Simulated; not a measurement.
bcc Cs, treated with LC-ωPBE (PAW).

Input:

Input:
```yaml
crystal:
  lattice:
    - [-3.0108127557, 3.0108127557, 3.0108127557]
    - [3.0108127557, -3.0108127557, 3.0108127557]
    - [3.0108127557, 3.0108127557, -3.0108127557]
  atoms:
    - { symbol: Cs, position: [0.0, 0.0, 0.0] }
basis:
  ecutwfc: 460
  ecutrho_ratio: 4
  xc_grid: 2
kpoints:
  mp_grid: { grid: [8, 8, 8] }
hamiltonian:
  xc: lc_wpbe
  dispersion: none
  pseudopotentials: { kind: paw }
scf:
  occupations: { method: fermi_dirac, width: 0.05 }
  convergence: { dr2_threshold: 0.0000000001 }
output:
  forces: false
  stress: true
  eigenvalues: true
```

How many irreducible k-points, plane waves at Γ does the program set up, and what pressure does the run end with?

29 irreducible k-points, 2491 plane waves at Γ; P = 0.53 GPa, so the cell is compressed on average and its volume would grow at this level.

Excerpt of the program's output:

```
WARN output.stress: scf.exx.energy_threshold = 1e-6 eV is looser than the 1e-8 eV advised for a stress under a hybrid functional (1e-8 eV for each atom of the …
Crystal: 1 atoms, lattice volume = 109.172 Å³
Basis set: ecut = 460 eV, 2491 PW (Γ), exchange–correlation on 80×80×80 points (8 copies of the dense FFT grid, shifted against one another)
Bands: 9, of which v1, the nominal top of the filled ones, is band 5 counted from 1 (4 counted from 0)
Symmetry: 48 space group operations
Space group: Im-3m (ITA 229), of the structure as read, at distance tolerance 4.8e-5 Å
k-points: 29 of 512
SCF iter   1: F=—  HF=-5670.762174 eV  |F-HF|=—  |Δ(HF+E_count)|=         —  Δρ=1.95e-4  dr2=6.28e-5
SCF iter   2: F=—  HF=-5670.762560 eV  |F-HF|=—  |Δ(HF+E_count)|=   3.86e-4  Δρ=1.38e-4  dr2=3.55e-5
  ...
SCF 1 converged in 8 iterations: F = -5670.762571 eV  dr2 = 6.09e-12
Crystal: 1 atoms, lattice volume = 109.172 Å³
Initial density: handed on by an earlier stage of this run
Functional: x = pbe(κ = 0.804, μ = 0.2195149727645171) + 1 (exact − pbe) at long range (ω = 0.7558904498503081 Å⁻¹), c = pbe(β = 0.06672455060314922)
SCF 2 converged in 6 iterations: F = -5668.439064 eV  dr2 = 5.78e-11
Crystal: 1 atoms, lattice volume = 109.172 Å³
SCF 3 converged in 7 iterations: F = -5668.486758 eV  dr2 = 1.76e-12
Crystal: 1 atoms, lattice volume = 109.172 Å³
Crystal: 1 atoms, lattice volume = 109.172 Å³
SCF 5 converged in 8 iterations: F = -5668.490598 eV  dr2 = 4.87e-13
Crystal: 1 atoms, lattice volume = 109.172 Å³
SCF iter   1: F=—  HF=-5668.490598 eV  |F-HF|=—  |Δ(HF+E_count)|=         —  Δρ=4.53e-8  dr2=6.97e-12
SCF iter   2: F=-5668.490598 eV  HF=-5668.490598 eV  |F-HF|=1.82e-12  |Δ(HF+E_count)|=  2.64e-11  Δρ=3.23e-8  dr2=2.01e-12
SCF 6 converged in 2 iterations: F = -5668.490598 eV  dr2 = 2.01e-12
Free energy (F): -5668.490598 eV
Internal energy: -5668.486684 eV  (E = F + TS)
E sigma→0 (E₀):  -5668.488641 eV
Fermi energy:    3.044216 eV
--- Stress (GPa, compression-positive) ---
        0.531698       0.000000       0.000000
        0.000000       0.531698      -0.000000
        0.000000       0.000000       0.531698
  P = ⅓ Tr σ = 0.5317 GPa (5.317 kbar)
```

The cell is one volume of an energy–volume scan, off the minimum.

The PAW data were made under PBE. LC-ωPBE is made for molecules and suits metals poorly: its unscreened exact exchange at long range wrongly suppresses the density of states at the Fermi level and converges slowly with the k-mesh. The pressure is that of the 8×8×8 mesh, with no denser one compared.

Note: the run warned that the count of filled bands differs between k points.
